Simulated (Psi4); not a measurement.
# N2H3 (hydrazinyl radical): UM06-L/def2-TZVP (sweep point 8)

Aim: the vertical ionisation energy of N2H3 (hydrazinyl radical) at UM06-L/def2-TZVP (sweep point 8), from 2 runs. 

The calculation is run with Psi4 1.11.

4 further runs of the same task are left out: 4 set aside as unsound or not needed.

### 1 The structure to begin with

N2H3 has 5 atoms, charge 0, and is taken as a doublet. As SMILES, `[NH]N`. Geometry: relaxed at GFN2-xTB. This is one conformer, not always the lowest.

Bond lengths: N1–N2 1.335 Å, N1–H3 1.020 Å, N2–H4 1.011 Å, N2–H5 1.017 Å. Angles: N1–N2–H4 112.8°, N1–N2–H5 121.7°, N2–N1–H3 109.8°, H4–N2–H5 116.1°.

### 2 The energy at UM06-L/def2-TZVP (sweep point 8)

job.py

```python
import psi4

psi4.set_memory(1600000000)
psi4.set_num_threads(1)
psi4.core.set_output_file('psi4.out', False)

m = psi4.geometry("""
0 2
N     -0.33064538    -1.52213660     0.84519891
N     -0.23861572     0.47615429    -0.69141299
H      1.42060161    -1.86922260     1.57053248
H     -1.97111663     1.09188375    -1.20696808
H      1.11975722     1.82330225    -0.51735032
units au
symmetry c1
""")

options = {'basis': 'def2-TZVP', 'reference': 'uks', 'puream': True, 'scf_type': 'pk', 'dft_radial_points': 250, 'dft_spherical_points': 1202, 'maxiter': 150}
psi4.set_options(options)

e_tot = psi4.energy('m06-l', molecule=m)
print(f'm06-l energy: {e_tot:.10f} Eh')
```

Started as:

```bash
$ python job.py
```

psi4.out:

```text
[...]
  Running in c1 symmetry.
[...]
  Nuclear repulsion =   36.700927768882657
[...]
  Multiplicity = 2
[...]
  Nalpha       = 9
  Nbeta        = 8
[...]
    Number of basis functions: 80
[...]
   @UKS iter   1:  -111.03551390666526   -2.12102e-01   8.76743e-03 DIIS/ADIIS
[...]
   @UKS iter  10:  -111.25439133859568   -1.03058e-08   2.05781e-07 DIIS
[...]
   @S^2 Observed:                7.550123237E-01
[...]
    Orbital Energies [Eh]
    ---------------------
    Alpha Occupied:
       1A    -14.219846     2A    -14.173798     3A     -0.951807
       4A     -0.704524     5A     -0.516390     6A     -0.443033
       7A     -0.352527     8A     -0.255758     9A     -0.142934
    Alpha Virtual:
      10A      0.030592    11A      0.066366    12A      0.101363
      13A      0.227085    14A      0.306299    15A      0.335918
      16A      0.346388    17A      0.361832    18A      0.388778
      19A      0.412951    20A      0.428915    21A      0.452396
      22A      0.484746    23A      0.520998    24A      0.572271
      25A      0.840481    26A      0.945831    27A      1.019258
[...]
  @UKS Final Energy:  -111.25439133859568
   => Energetics <=
    Nuclear Repulsion Energy =             36.7009277688826572
    One-Electron Energy =                -222.9979088979806932
    Two-Electron Energy =                  89.9491237483715054
    DFT Exchange-Correlation Energy =     -14.9065339578691454
    Empirical Dispersion Energy =           0.0000000000000000
    VV10 Nonlocal Energy =                  0.0000000000000000
    Total Energy =                       -111.2543913385956813
[...]
 Multipole Moments:
 ------------------------------------------------------------------------------------
     Multipole            Electronic (a.u.)      Nuclear  (a.u.)        Total (a.u.)
 ------------------------------------------------------------------------------------
 L = 1.  Multiply by 2.5417464519 to convert [e a0] to [Debye]
 Dipole X            :         -0.1926660            0.6373496            0.4446836
 Dipole Y            :         -0.2785502            1.1710979            0.8925476
 Dipole Z            :          0.0122965           -0.1721823           -0.1598859
 Magnitude           :                                                    1.0099249
[...]
```

The script printed:

```text
m06-l energy: -111.2543913386 Eh
```

It took 1.7 min on 1 thread of INTEL XEON PLATINUM 8581C at 2.10GHz (Emerald Rapids), shared host; peak memory 1.2 GiB.

### 3 The singlet cation

calc.py

```python
import psi4

psi4.set_memory('1600 MB')
psi4.set_num_threads(1)
psi4.core.set_output_file('h3n2.out', False)

mol = psi4.geometry("""
1 1
N     -0.33064538    -1.52213660     0.84519891
N     -0.23861572     0.47615429    -0.69141299
H      1.42060161    -1.86922260     1.57053248
H     -1.97111663     1.09188375    -1.20696808
H      1.11975722     1.82330225    -0.51735032
units au
symmetry c1
""")

psi4.set_options({
    'basis': 'def2-TZVP',
    'puream': True,
    'scf_type': 'pk',
    'dft_radial_points': 250,
    'dft_spherical_points': 1202,
})

energy_value, wavefunction = psi4.energy("m06-l", return_wfn=True)
print(f'total energy {energy_value:.8f} hartree = {energy_value * 27.211386:.5f} eV')
for k, v in sorted(psi4.core.scalar_variables().items()):
    print(f'{k:45s} {v:18.10f}')
```

Started as:

```bash
$ python calc.py
```

h3n2.out:

```text
[...]
  Running in c1 symmetry.
[...]
  Nuclear repulsion =   36.700927768882657
[...]
  Multiplicity = 1
[...]
  Nalpha       = 8
  Nbeta        = 8
[...]
    Number of basis functions: 80
[...]
   @RKS iter   1:  -110.90413530384330   -8.07231e-02   4.56377e-03 DIIS/ADIIS
[...]
   @RKS iter   8:  -110.95564638847458   -3.62800e-08   8.26226e-07 DIIS
[...]
    Orbital Energies [Eh]
    ---------------------
    Doubly Occupied:
       1A    -14.599540     2A    -14.577699     3A     -1.297597
       4A     -1.034852     5A     -0.848580     6A     -0.778672
       7A     -0.678105     8A     -0.583968
[...]
  @RKS Final Energy:  -110.95564638847458
   => Energetics <=
    Nuclear Repulsion Energy =             36.7009277688826572
    One-Electron Energy =                -217.0316928198082564
    Two-Electron Energy =                  83.9074363177393678
    DFT Exchange-Correlation Energy =     -14.5323176552883382
    Empirical Dispersion Energy =           0.0000000000000000
    VV10 Nonlocal Energy =                  0.0000000000000000
    Total Energy =                       -110.9556463884745767
[...]
 Multipole Moments:
 ------------------------------------------------------------------------------------
     Multipole            Electronic (a.u.)      Nuclear  (a.u.)        Total (a.u.)
 ------------------------------------------------------------------------------------
 L = 1.  Multiply by 2.5417464519 to convert [e a0] to [Debye]
 Dipole X            :         -0.1029991            0.6373496            0.5343505
 Dipole Y            :         -0.3050148            1.1710979            0.8660830
 Dipole Z            :          0.0522898           -0.1721823           -0.1198925
 Magnitude           :                                                    1.0246972
[...]
```

Standard output:

```text
total energy -110.95564639 hartree = -3019.25692 eV
CURRENT ENERGY                                   -110.9556463885
CURRENT REFERENCE ENERGY                         -110.9556463885
DD SOLVATION ENERGY                                 0.0000000000
DFT FUNCTIONAL TOTAL ENERGY                      -110.9556463885
DFT TOTAL ENERGY                                 -110.9556463885
DFT VV10 ENERGY                                     0.0000000000
DFT XC ENERGY                                     -14.5323176553
GRID ELECTRONS ALPHA                                8.0000000000
GRID ELECTRONS BETA                                 8.0000000000
GRID ELECTRONS TOTAL                               16.0000000000
NUCLEAR REPULSION ENERGY                           36.7009277689
ONE-ELECTRON ENERGY                              -217.0316928198
PCM POLARIZATION ENERGY                             0.0000000000
PE ENERGY                                           0.0000000000
SCF ITERATION ENERGY                             -110.9556463885
SCF ITERATIONS                                      8.0000000000
SCF TOTAL ENERGY                                 -110.9556463885
TWO-ELECTRON ENERGY                                83.9074363177
XC GRID RADIAL POINTS                             250.0000000000
XC GRID SPHERICAL POINTS                         1202.0000000000
XC GRID TOTAL POINTS                          1429854.0000000000
```

Wall time 54 s (1 thread of INTEL XEON PLATINUM 8581C at 2.10GHz (Emerald Rapids), shared host); peak memory 1.2 GiB.

### 4 Results

Level: UM06-L/def2-TZVP (sweep point 8).

```
                                          quantity          value
                        doublet N2H3: total energy  -111.25439 Eh
                       doublet N2H3: dipole moment         2.57 D
  doublet N2H3: HOMO energy (highest over α and β)       -3.89 eV
   doublet N2H3: LUMO energy (lowest over α and β)       -1.67 eV
                                doublet N2H3: ⟨S²⟩          0.755
                      singlet cation: total energy  -110.95565 Eh
                       singlet cation: HOMO energy      -15.89 eV
                       singlet cation: LUMO energy      -12.30 eV
                     singlet cation: HOMO–LUMO gap        3.59 eV
vertical ionisation energy (to the singlet cation)       8.129 eV
```

In words: The vertical ionisation energy comes to 8.13 eV (187 kcal/mol). Only the singlet of the ionised species was computed; a triplet could lie lower.
